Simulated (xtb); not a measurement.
xtb input:

```bash
xtb mol.xyz --gfn 2 --ohess tight --chrg -1 --uhf 1
```
mol.xyz:
```
5

F     -1.07251611    -0.78025077    -0.07656865
C      0.00968868     0.05010962    -0.02768454
F      1.08240768    -0.67366981    -0.11381628
H     -0.04145791     0.56597232     0.96220955
H      0.00210604     0.75758020    -0.87880220
```

**Question.** What final total energy does it print?

**Answer.** -12.74102 Eh (GFN2-xTB). The CH2F2 radical anion does not stay intact: one C–F bond opens during the optimisation, so this is the energy of a complex of fluoride with the CH2F radical.
